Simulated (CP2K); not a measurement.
# CHNS (isothiocyanic acid) at PM6

Aim: the vertical ionisation energy of CHNS (isothiocyanic acid) at PM6, from 2 runs. 

Program for the calculation: CP2K 2026.2.

4 further runs of the same task are left out: 4 that didn't finish.

## Step 1: Starting point

CHNS has 4 atoms, charge 0, and is taken as a singlet. SMILES: `N=C=S`. The shape is that of a PBE0-D4/def2-TZVP optimisation.

Bond lengths: N1–C2 1.197 Å, C2–S3 1.563 Å, N1–H4 1.004 Å. Angles: N1–C2–S3 174.4°, C2–N1–H4 132.5°.

## Step 2: A single-point energy at PM6

File qs.inp:

```
&GLOBAL
 PROJECT qs
 RUN_TYPE ENERGY
 PRINT_LEVEL MEDIUM
&END GLOBAL
&FORCE_EVAL
 METHOD QS
 &DFT
  CHARGE 0
  MULTIPLICITY 1
  &QS
   METHOD PM6
   EPS_DEFAULT 1.0E-10
   &SE
    &COULOMB
     CUTOFF [angstrom] 50
     RC_RANGE [angstrom] 0
    &END COULOMB
    &EXCHANGE
     CUTOFF [angstrom] 50
     RC_RANGE [angstrom] 0
    &END EXCHANGE
   &END SE
  &END QS
  ! isolated system
  &POISSON
   PERIODIC NONE
   POISSON_SOLVER ANALYTIC
  &END POISSON
  &SCF
   SCF_GUESS ATOMIC
   EPS_SCF 1.0E-07
   MAX_SCF 80
   &DIAGONALIZATION
    ALGORITHM STANDARD
   &END DIAGONALIZATION
   &MIXING
    METHOD DIRECT_P_MIXING
    ALPHA 0.4
   &END MIXING
  &END SCF
  ! extra output
  &PRINT
   &MOMENTS
    PERIODIC F
    REFERENCE COM
    MAX_MOMENT 1
   &END MOMENTS
   &MO ON
    ENERGIES T
    OCCUPATION_NUMBERS T
    NDIGITS 6
    &EACH
     QS_SCF 0
    &END EACH
    ADD_LAST NUMERIC
   &END MO
   &HIRSHFELD OFF
   &END HIRSHFELD
  &END PRINT
 &END DFT
 &SUBSYS
  ! vacuum box
  &CELL
   ABC [angstrom] 18.4 18 17.6
   PERIODIC NONE
  &END CELL
  &COORD
   N      8.978025     9.848885     8.172435
   C      9.534345     9.008045     8.818385
   S     10.390975     7.977045     9.623035
   H      8.009025    10.022955     7.976965
  &END COORD
 &END SUBSYS
&END FORCE_EVAL
```

Command:

```bash
$ OMP_NUM_THREADS=1 cp2k.psmp -i qs.inp > qs.out 2>&1
```

The program printed:

```text
CP2K| version string:                                       CP2K version 2026.2
[...]
 GLOBAL| Method name                                                        CP2K
[...]
 GLOBAL| Run type                                                         ENERGY
[...]
                             - Atoms:                                          4
[...]
                             - Spherical basis functions:                     18
[...]
 Number of electrons:                                                         16
[...]
     1 P_Mix/Diag. 0.40E+00    0.0     0.71422364       -14.4407914499 -1.44E+01
[...]
    25 DIIS/Diag.  0.58E-07    0.0     0.00000004       -17.9673369274 -6.75E-14
  *** SCF run converged in    25 steps ***
  Core-core repulsion energy [eV]:                            608.49182735706222
  Core Hamiltonian energy [eV]:                              -768.07814987435120
  Two-electron integral energy [eV]:                         -658.65955899098606
  Electronic energy [eV]:                                   -1097.40792936984417
  Total energy [eV]:                                         -488.91610201278195
  Atomic reference energy [eV]:                               490.59236925058815
  Heat of formation [kcal/mol]:                                38.65564387915339
[...]
 SE_DIPOLE| Moment [Debye]          2.22024303      -0.51125297       0.52885070
 SE_DIPOLE| Derivative [a.u.]       0.00000000       0.00000000       0.00000000
 ENERGY| Total FORCE_EVAL ( QS ) energy [hartree]            -17.967336927444901
[...]
```

Wall time 0.32 s (1 thread of Arm Neoverse V1, shared host).

## Step 3: The doublet cation, same level

File molecule.inp:

```
&global
  project_name molecule
  run_type ENERGY
  print_level MEDIUM
&end global
&force_eval
  method QUICKSTEP
  &dft
    charge 1
    multiplicity 2
    spin_polarized T
    &qs
      method PM6
      eps_default 1.0E-10
      &se
        &coulomb
          cutoff [angstrom] 50
          rc_range [angstrom] 0
        &end coulomb
        &exchange
          cutoff [angstrom] 50
          rc_range [angstrom] 0
        &end exchange
      &end se
    &end qs
    &poisson
      periodic NONE
      poisson_solver ANALYTIC
    &end poisson
    &scf
      scf_guess ATOMIC
      eps_scf 1.0E-07
      max_scf 40
      &ot ON
        minimizer CG
        preconditioner FULL_SINGLE_INVERSE
      &end ot
      &outer_scf
        eps_scf 1.0E-07
        max_scf 10
      &end outer_scf
    &end scf
    &print
      &moments
        periodic F
        reference COM
        max_moment 1
      &end moments
      &mo_cubes
        nlumo 3
        nhomo -1
        write_cube F
      &end mo_cubes
      &hirshfeld OFF
      &end hirshfeld
    &end print
  &end dft
  &subsys
    &cell
      abc [angstrom] 18.4 18 17.6
      periodic NONE
    &end cell
    &coord
      N      8.978025     9.848885     8.172435
      C      9.534345     9.008045     8.818385
      S     10.390975     7.977045     9.623035
      H      8.009025    10.022955     7.976965
    &end coord
  &end subsys
&end force_eval
```

Command:

```bash
$ OMP_NUM_THREADS=1 cp2k.psmp -i molecule.inp -o molecule.out
```

The program printed:

```text
CP2K| version string:                                       CP2K version 2026.2
[...]
 GLOBAL| Method name                                                        CP2K
[...]
 GLOBAL| Run type                                                         ENERGY
[...]
                             - Atoms:                                          4
[...]
                             - Spherical basis functions:                     18
[...]
 Number of electrons:                                                          8
[...]
     1 OT CG       0.80E-01    0.0     0.22760031       -15.2331604401 -1.52E+01
[...]
    30 OT CG       0.76E+00    0.0     0.00000008       -17.6307184773 -1.13E-12
  *** SCF run converged in    30 steps ***
  Core-core repulsion energy [eV]:                            608.49182735706222
  Core Hamiltonian energy [eV]:                              -726.34191293387914
  Two-electron integral energy [eV]:                         -723.81232515114675
  Electronic energy [eV]:                                   -1088.24807550945275
  Total energy [eV]:                                         -479.75624815239036
  Atomic reference energy [eV]:                               490.59236925058815
  Heat of formation [kcal/mol]:                               249.88690869573321
[...]
 SE_DIPOLE| Moment [Debye]          1.38503341       0.33691938      -0.14254836
 SE_DIPOLE| Derivative [a.u.]       0.00000000       0.00000000       0.00000000
 *** WARNING in qs_scf_post_se.F:140 :: Printing of MO cube files not ***
 *** implemented for Semi-Empirical method.                           ***
 ENERGY| Total FORCE_EVAL ( QS ) energy [hartree]            -17.630718477288987
[...]
```

Wall time 1.6 s (1 thread of Arm Neoverse V1, shared host).

## Step 4: Outcome

Level: PM6.

| quantity | value |
| --- | --- |
| singlet CHNS: total energy | -17.96734 Eh |
| singlet CHNS: dipole moment | 2.34 D |
| singlet CHNS: HOMO energy | -9.49 eV |
| singlet CHNS: heat of formation | 38.7 kcal/mol |
| doublet cation: total energy | -17.63072 Eh |
| doublet cation: heat of formation | 249.9 kcal/mol |
| vertical ionisation energy (to the doublet cation) | 9.160 eV |

What this shows: The vertical ionisation energy comes to 9.16 eV (884 kJ/mol).
